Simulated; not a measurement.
The input, for the program:

```yaml
crystal:
  periodic: [false, false, false]
  atoms:
    - {symbol: Ge, position_ang: [-1.191943, -0.008234, 0.002120]}
    - {symbol: As, position_ang: [1.225257, 0.008464, -0.002179]}
    - {symbol: H, position_ang: [-1.734783, 1.432476, 0.005020]}
    - {symbol: H, position_ang: [-1.717585, -0.735786, 1.252999]}
    - {symbol: H, position_ang: [-1.722058, -0.732435, -1.248816]}
basis:
  gaussian: {orbitals: cc-pVTZ}
total_charge: 1
magnetization: {spin_polarized: false, initial_magnetization: 1}
correlation: {method: ccsd_t, electrons: outside_noble_gas}
```

```sh
$ dft run in.yaml --threads 2 --pin off --events-out ev --progress --plain --max-ram 24576MiB --backend cuda --devices 0, --max-vram 18GiB
```

Log:

```
792 factors; integrals over basis functions are off by at most 7.6e-4 eV
mean field evaluation 1: about -117308.5698 eV, gradient 1.4e1 eV
mean field evaluation 2: about -117308.5712 eV, gradient 1.4e1 eV
mean field evaluation 4: about -117309.9621 eV, gradient 2.5e0 eV
mean field evaluation 8: about -117310.0001 eV, gradient 9.4e-4 eV
mean field evaluation 16: about -117310.0001 eV, gradient 3.5e-7 eV
mean field evaluation 32: about -117310.0001 eV, gradient 1.4e-4 eV
mean field evaluation 64: about -117310.0002 eV, gradient 1.4e-1 eV
mean field evaluation 96: about -117307.7494 eV, gradient 5.7e-4 eV
mean field evaluation 128: about -117307.7493 eV, gradient 1.4e-2 eV
mean field -117310.00014837 eV, -4311.0629898786 hartree, gradient 3.0e-10 eV, S^2 0.750000; 8 other end points of the search recorded, 0 dependent functions left out
mean field evaluation 160: about -117310.0698 eV, gradient 2.1e0 eV
mean field evaluation 192: about -117310.0519 eV, gradient 3.7e0 eV
mean field evaluation 224: about -117310.2173 eV, gradient 1.4e-1 eV
mean field evaluation 256: about -117310.2176 eV, gradient 1.1e-1 eV
mean field evaluation 288: about -117310.2191 eV, gradient 3.2e-2 eV
determinant -117310.00014837 eV, -4311.0629898786 hartree, with singles and doubles -117316.71313418 eV, -4311.3096875570 hartree
determinant -117310.00013722 eV, -4311.0629894689 hartree, with singles and doubles -117316.71314676 eV, -4311.3096880190 hartree
determinant -117307.74936665 eV, -4310.9802751762 hartree, with singles and doubles -117314.61960660 eV, -4311.2327518373 hartree
determinant -117307.74934658 eV, -4310.9802744386 hartree, with singles and doubles -117314.62046424 eV, -4311.2327833552 hartree
determinant -117310.00014837 eV, -4311.0629898786 hartree, with singles and doubles -117316.57873654 eV, -4311.3047485347 hartree
determinant -117310.00013722 eV, -4311.0629894689 hartree, with singles and doubles -117316.57874018 eV, -4311.3047486687 hartree
mean field evaluation 320: about -117310.0001 eV, gradient 2.3e-6 eV
28 core orbitals not correlated: weight in the atoms' cores, before any rotation towards them, 1.000 or more for the frozen orbitals, at most 0.000 for the correlated occupied ones
reference -117310.00014837 eV, -4311.0629898786 hartree; 6, 5 occupied and 94, 95 virtual orbitals, 792 factors
second order -5.37833210 eV of doubles, -0.07189580 eV of singles
cycle   1  -6.57858889 eV  change   -7.2e-7 eV  update   4.0e-6
perturbative correction -0.22232807 eV, -0.0081704058 hartree
Total energy: -117316.80106532 eV, -4311.3129189668 hartree
```

Ran on 2 threads of AMD EPYC 7R13 with a shared H100 80 GB, shared host: 26 s wall, 0.83 GiB peak host memory.
